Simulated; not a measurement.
Program: an electronic-structure code.

The input (input.yaml):

```yaml
crystal:
  periodic: [false, false, false]
  atoms:
    - { symbol: B, position_ang: [-0.025799, -1.047425, -0.594089] }
    - { symbol: H, position_ang: [-0.145192, -1.894136, 0.250637] }
    - { symbol: H, position_ang: [0.978486, -0.960704, -1.249154] }
    - { symbol: "N", position_ang: [-1.06641, -0.152036, -0.816402] }
    - { symbol: H, position_ang: [-1.931817, -0.183937, -0.317874] }
    - { symbol: H, position_ang: [-1.034079, 0.560346, -1.516032] }
    - { symbol: Si, position_ang: [-0.419646, 2.872691, 1.461614] }
    - { symbol: H, position_ang: [-1.829831, 2.701125, 1.037266] }
    - { symbol: H, position_ang: [-0.308592, 4.10685, 2.274589] }
    - { symbol: H, position_ang: [0.444852, 2.994576, 0.265705] }
    - { symbol: H, position_ang: [0.000228, 1.708652, 2.273641] }
basis:
  gaussian: { orbitals: def2-SVP }
hamiltonian:
  xc: hf
neb:
  order_check: false
  images: 0
  f_tol: 0.05
  max_iterations: 8
  optimiser: lbfgs
  climbing: true
  final_atoms:
    - { symbol: B, position_ang: [-0.05902769, 0.86170245, -0.69556861] }
    - { symbol: H, position_ang: [-0.52734173, -1.31046977, 2.78527653] }
    - { symbol: H, position_ang: [1.03202423, 0.47918817, -1.03516255] }
    - { symbol: "N", position_ang: [-1.15170207, 0.07903043, -1.04596004] }
    - { symbol: H, position_ang: [-1.0621677, -0.77527298, -1.55815083] }
    - { symbol: H, position_ang: [-2.0975408, 0.3061764, -0.81622342] }
    - { symbol: Si, position_ang: [-0.27025335, 2.6084794, 0.34865881] }
    - { symbol: H, position_ang: [-1.69786861, 2.90149653, 0.66438315] }
    - { symbol: H, position_ang: [0.4702189, 2.55664124, 1.63863309] }
    - { symbol: H, position_ang: [0.26308426, 3.76471903, -0.4219531] }
    - { symbol: H, position_ang: [-0.23722543, -0.76568889, 3.20596796] }
  initial_path:
    images:
      - { positions_ang: [[-0.025799, -1.047425, -0.594089], [-0.145192, -1.894136, 0.250637], [0.978486, -0.960704, -1.249154], [-1.06641, -0.152036, -0.816402], [-1.931817, -0.183937, -0.317874], [-1.034079, 0.560346, -1.516032], [-0.419646, 2.872691, 1.461614], [-1.829831, 2.701125, 1.037266], [-0.308592, 4.10685, 2.274589], [0.444852, 2.994576, 0.265705], [0.000228, 1.708652, 2.273641]] }
      - { positions_ang: [[-0.02525824, -0.70025113, -0.40260861], [-0.09539049, -1.2705329, 0.6737553], [0.98398604, -0.64677802, -1.04401155], [-1.17103445, -0.0918252, -0.80074588], [-1.97552641, -0.38125608, -0.43435836], [-1.23107382, 0.65912439, -1.47212009], [-0.36355898, 2.61764046, 1.21378414], [-1.75487089, 2.66016361, 0.83785633], [-0.20877585, 3.45459608, 2.23548496], [0.5339851, 2.98556359, 0.18961362], [-0.03028201, 1.41955721, 2.07325112]] }
      - { positions_ang: [[-0.02471747, -0.35307726, -0.21112821], [-0.04558897, -0.64692981, 1.0968736], [0.98948607, -0.33285204, -0.8388691], [-1.27565891, -0.0316144, -0.78508977], [-2.01923581, -0.57857515, -0.55084271], [-1.42806864, 0.75790279, -1.42820817], [-0.30747196, 2.36258992, 0.96595429], [-1.67991077, 2.61920222, 0.63844667], [-0.10895971, 2.80234216, 2.19638093], [0.6231182, 2.97655117, 0.11352224], [-0.06079202, 1.13046242, 1.87286124]] }
      - { positions_ang: [[-0.02417671, -0.00590338, -0.01964782], [0.00421254, -0.02332671, 1.5199919], [0.99498611, -0.01892606, -0.63372665], [-1.38028336, 0.02859639, -0.76943365], [-2.06294522, -0.77589423, -0.66732707], [-1.62506346, 0.85668118, -1.38429626], [-0.25138495, 2.10753937, 0.71812443], [-1.60495066, 2.57824083, 0.439037], [-0.00914356, 2.15008823, 2.15727689], [0.7122513, 2.96753876, 0.03743087], [-0.09130203, 0.84136762, 1.67247136]] }
      - { positions_ang: [[-0.0357937, 0.28329856, -0.24495475], [-0.17297222, -0.4523744, 1.94175344], [1.00733215, 0.14711202, -0.76753862], [-1.3040896, 0.04540774, -0.86160912], [-1.72935271, -0.77568715, -0.96426832], [-1.78255591, 0.67317959, -1.19493864], [-0.25767441, 2.27451938, 0.59496923], [-1.63592331, 2.68599273, 0.51415238], [0.15064393, 2.2856059, 1.98439563], [0.56252895, 3.23326552, -0.11569712], [-0.13994317, 0.30568212, 2.18363689]] }
      - { positions_ang: [[-0.04741069, 0.5725005, -0.47026168], [-0.35015698, -0.88142208, 2.36351499], [1.01967819, 0.31315009, -0.90135058], [-1.22789583, 0.06221908, -0.95378458], [-1.39576021, -0.77548006, -1.26120958], [-1.94004835, 0.489678, -1.00558103], [-0.26396388, 2.44149939, 0.47181402], [-1.66689596, 2.79374463, 0.58926777], [0.31043141, 2.42112357, 1.81151436], [0.41280661, 3.49899227, -0.26882511], [-0.1885843, -0.23000339, 2.69480243]] }
      - { positions_ang: [[-0.05902769, 0.86170245, -0.69556861], [-0.52734173, -1.31046977, 2.78527653], [1.03202423, 0.47918817, -1.03516255], [-1.15170207, 0.07903043, -1.04596004], [-1.0621677, -0.77527298, -1.55815083], [-2.0975408, 0.3061764, -0.81622342], [-0.27025335, 2.6084794, 0.34865881], [-1.69786861, 2.90149653, 0.66438315], [0.4702189, 2.55664124, 1.63863309], [0.26308426, 3.76471903, -0.4219531], [-0.23722543, -0.76568889, 3.20596796]] }
```

Launched with:

```bash
$ dft run input.yaml --threads 1 --pin off --max-ram 2048MiB --backend cpu --events-out ev --progress --plain --runs-dir out
```

Problem. Does this input run?

Solution. The input was rejected before any iteration.

```
Error: 2 input errors — fix all and re-run
  1. invalid value for `neb.images`: must be ≥ 1; got 0
  2. invalid value for `neb.initial_path`: its number of entries is 7 where neb.images is 0 — a listed band holds both endpoints and every movable image in path order, neb.images + 2 = 2 entries, and is never re-spaced: set neb.images to 5, or list 2 entries
```

Cost: the run behind this (11 atoms in its input) lasted 0.02 s of wall time on one thread of Arm Neoverse V2. The host was shared, and the program was a development build.
